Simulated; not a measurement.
The input, for the program:

```yaml
crystal:
  periodic: [false, false, false]
  atoms:
    - {symbol: Ge, position_ang: [0.055191, -0.171698, 0.994364]}
    - {symbol: Si, position_ang: [-0.109683, 1.195929, -0.770183]}
    - {symbol: Si, position_ang: [-0.033063, -0.751852, -1.801628]}
basis:
  gaussian: {orbitals: 6-31G}
magnetization: {spin_polarized: false}
correlation: {method: mp2, electrons: valence}
```

```sh
$ dft run in.yaml --threads 1 --pin off --events-out ev --progress --plain --max-ram 2393MiB
```

The program prints:

```
531 factors; integrals over basis functions are off by at most 1.9e-4 eV
mean field evaluation 1: about -72183.3024 eV, gradient 6.7e0 eV
mean field evaluation 2: about -72183.3087 eV, gradient 6.7e0 eV
mean field evaluation 4: about -72183.6529 eV, gradient 2.1e0 eV
mean field evaluation 8: about -72183.7032 eV, gradient 2.1e-1 eV
mean field -72183.70527686 eV, -2652.7022410517 hartree, gradient 5.6e-6 eV, S^2 0.000000; 0 other end points of the search recorded, 0 dependent functions left out; unrestricted orbitals would lower it
mean field evaluation 16: about -72183.7822 eV, gradient 2.8e-1 eV
19 core orbitals not correlated: weight in the atoms' cores, before any rotation towards them, 1.000 or more for the frozen orbitals, at most 0.000 for the correlated occupied ones
reference -72183.70527686 eV, -2652.7022410517 hartree; 11, 11 occupied and 25, 25 virtual orbitals, 531 factors
second order -8.73425287 eV of doubles, -0.00000000 eV of singles
Total energy: -72192.43952972 eV, -2653.0232189244 hartree
```

Ran on 1 thread of Arm Neoverse V2, shared host: 0.84 s wall, 0.2 GiB peak host memory.
